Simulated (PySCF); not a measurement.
Trends in electronic spectra. Method used: TDDFT CAM-B3LYP/def2-SVPD, vertical, gas phase, core orbitals frozen in the response in PySCF 2.14.0, density-fitted response routines. Geometries: PBE0-D3(BJ)/def2-SVP; one conformer of each isolated species. Triplets are in the Tamm–Dancoff approximation. Atoms past krypton carry core potentials; spin–orbit coupling is left out.

Problem. Rank by computed HOMO–LUMO gap, highest first.
A. `C(=C)C#N`
B. `C1[CH2][GeH]([CH2]1)[C](=O)O`
C. `COC(OC)(OC)OC`
D. `[H]/N=C/C#C`
E. `CC[O][In]([CH2]C)[CH2]C`
F. `[NH3]->[Ti](<-[NH3])([F])([F])([F])[F]`

Solution. C (10.86 eV), F (10.11 eV), B (9.27 eV), A (9.14 eV), D (9.02 eV), E (7.95 eV).

| SMILES | gap (eV) | S1 (eV) | α (au) | first f ≥ 0.01 (nm) | f (S1) | S1 mainly |
| --- | --- | --- | --- | --- | --- | --- |
| COC(OC)(OC)OC | 10.86 | 8.03 | 79.7 | 149 | 0.005 | H-1/H→L (≥74%) |
| [NH3]->[Ti](<-[NH3])([F])([F])([F])[F] | 10.11 | 6.01 | 58.9 | 206 | 0.019 | H→L (99%) |
| O=[C](O)[GeH]1[CH2]C[CH2]1 | 9.27 | 5.08 | 83.6 | 191 | 0.003 | H→L (72%) |
| C=CC#N | 9.14 | 6.40 | 41.5 | 194 | 0.312 | H→L (88%) |
| [H]/N=C/C#C | 9.02 | 4.81 | 43.8 | 213 | 0.001 | H-1→L (94%) |
| CC[O][In]([CH2]C)[CH2]C | 7.95 | 4.67 | 116.4 | 232 | 0.001 | H→L (96%) |

H and L stand for HOMO and LUMO. A slash joins orbitals within 0.01 eV of each other, whose weights are summed (≥ marks a lower bound).

Time and hardware: 6 timed runs behind this (TDDFT CAM-B3LYP/def2-SVPD; inputs of 7 to 23 atoms) took 11 s to 6.3 min of wall time each (median 2.6 min), on one thread of various AMD EPYC, Arm Neoverse and Intel Xeon processors (where recorded). Some hosts were shared with other jobs, which can slow a run.
